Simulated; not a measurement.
**Loss of H2: SiH2(NH2)2 → Si(NH2)2 + H2**

Species: SiH2(NH2)2, singlet; Si(NH2)2, singlet; H2 (hydrogen), singlet. 

Shapes, held fixed at every level: PBE0-D4/def2-TZVP. Flexible molecules stand in one conformer, not always the lowest. Programs: an electronic-structure code. The zero-point and thermal change to 298 K, harmonic and unscaled (PBE0-D4/def2-TZVP), is -11.6 kJ/mol.

Estimate ΔH(298 K) of this reaction.

The highest level, CCSD(T)/CBS estimate, gives ΔH(298 K) = +127.5 kJ/mol; the levels span +114.5 to +141.8. The column of differences is taken from that level and isn't an error. No measured value is set beside it here. The CBS estimate extrapolates MP2 from def2-TZVPP and def2-QZVPP and adds CCSD(T) − MP2 in the triple-zeta set, cores frozen; for H2 it overshoots the exact energy by about 1 mEh. Core time is wall time times threads, on shared x86 and Arm servers, and rough.

```tsv
level	kind	ΔH(298 K) (kJ/mol)	less CCSD(T)/CBS estimate	core time (sum over the molecules)
HF/def2-SVP	Hartree–Fock	+141.8	+14.3	–
PBE-D4/def2-TZVPP	GGA	+114.5	-13.0	8.4 s
wB97M-V/def2-TZVPP	range-separated hybrid	+120.4	-7.1	32 s
wB97X-V/def2-TZVPP	range-separated hybrid	+136.7	+9.2	24 s
CCSD(T)/def2-SVP	coupled cluster or CI	+117.1	-10.4	8.3 s
CCSD(T)/def2-TZVPP	coupled cluster or CI	+125.0	-2.5	43 s
CCSD/def2-TZVPP	coupled cluster or CI	+129.1	+1.6	–
CCSD(T)/CBS estimate	coupled cluster or CI	+127.5	0.0	87 s
```

Time and hardware: 18 of the runs behind this (inputs of 2 to 9 atoms) needed 0.1 to 53 s of wall time each (median 2.4 s), on 2 to 4 threads of AMD EPYC 7R13 or Arm Neoverse V1 (where recorded), plus one NVIDIA H100 GPU for one of the runs. Some hosts and some GPUs were shared, so the times are rough. The program was a development build.
